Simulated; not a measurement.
## What a trial cell of CuB relaxes into

The calculation used DFT PBE, scalar-relativistic, plane waves, PAW. Cutoff 420 eV, Γ-centred k mesh, Gaussian smearing, no spin polarisation in the final step.

CuB was placed on the tenorite structure type (C2/c, No. 15), with B in place of O, at a guessed volume.

```
Cu B
1.0
     2.29993   -1.68067    0.00000
     2.29993    1.68067    0.00000
    -0.83481    0.00000    4.96733
Cu B
2 2
Direct
  0.00000 0.50000 0.00000
  0.50000 0.00000 0.50000
  0.58160 0.41840 0.25000
  0.41840 0.58160 0.75000
```

Cell and atoms relax at zero pressure; the relaxation can't lower the symmetry of the start. After a coarse first stage the cell is made exact in the group found at 0.06 Å.

Formation energies are uncorrected and refer to the elements' standard structures at the same level.

Task: Describe the relaxed structure.

Result: It ends in C2/m (No. 12). Conventional cell: a = 4.110 Å, b = 2.656 Å, c = 3.721 Å, β = 114.6°. Cu has 2 B at 2.12 Å, 4 B at 2.29 Å, 4 Cu at 2.45 Å and 2 Cu at 2.66 Å; around B lie 2 Cu at 2.12 Å, 4 Cu at 2.29 Å, 4 B at 2.45 Å and 2 B at 2.66 Å.

```cif
data_structure
_symmetry_space_group_name_H-M 'C2/m'
_symmetry_Int_Tables_number 12
_cell_length_a 4.1105
_cell_length_b 2.6557
_cell_length_c 3.7212
_cell_angle_alpha 90.000
_cell_angle_beta 114.619
_cell_angle_gamma 90.000
_cell_volume 36.93
loop_
_atom_site_label
_atom_site_type_symbol
_atom_site_symmetry_multiplicity
_atom_site_Wyckoff_symbol
_atom_site_fract_x
_atom_site_fract_y
_atom_site_fract_z
_atom_site_occupancy
Cu1 Cu 2 a 0.00000 0.00000 0.00000 1
B1 B 2 d 0.50000 0.00000 0.50000 1
```

Task: What are its volume, energy, density and gap?

Result: The volume per atom is 9.23 Å³. The density is 6.69 g/cm³, the energy over the elements is 0.79 eV/atom and the gap on the 26×26×16 mesh is 0 eV (a metal).

The final run used a 26×26×16 mesh on its 2-atom cell and 0.10 eV smearing. For metals, differences of a few meV/atom aren't resolved. A structure relaxed within its symmetry needn't be a true minimum. The steps took roughly 3 core-minutes in all.

Hardware for the timed run behind this: one thread of Intel Xeon 6975P-C (Granite Rapids). The host was shared with other jobs. The program was a development build.
